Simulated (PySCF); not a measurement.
**Calibrating a computed adiabatic ionisation energy**

Computed at ωB97X-D3(BJ)/ma-def2-TZVP // PBE0-D3(BJ)/def2-SVP with PySCF (density fitting, grid level 2). ωB97X-D3(BJ) is ωB97X-V with D3(BJ) in place of VV10. Zero-point energies come from unscaled PBE0-D3(BJ)/def2-SVP harmonic frequencies.

```
                       molecule  computed / eV  measured / eV
  pyrrole, `c1cc[nH]c1` (C4H5N)           8.10           8.21
pyridazine, `c1ccnnc1` (C4H4N2)           8.63           8.74
                 `C=NC` (C2H5N)           9.03           9.35
     ethanimine, `CC=N` (C2H5N)           9.43           9.55
               `C=CC#N` (C3H3N)          10.68          10.91
             `CC(C)C#N` (C4H7N)          11.30              ?
cyanoacetylene, `C#CC#N` (C3HN)          11.47          11.62
```

Fit a straight line to the complete rows and predict the measured value of isobutyronitrile, `CC(C)C#N` (C4H7N).

measured = 0.057 + 1.012·computed (6 points, rms 0.08 eV, correlation 0.998). At 11.30 this gives 11.49 eV; the measured value is 11.30 eV, so the fit is off by 0.19.

Measured values: NIST Chemistry WebBook, evaluated or the median of agreeing entries.

(isobutyronitrile) Structures, frequencies and single points took 8.8 min of wall time on 1 thread of Arm Neoverse V2 (shared host), launched as `OMP_NUM_THREADS=1 python redox_run.py task.json out`.
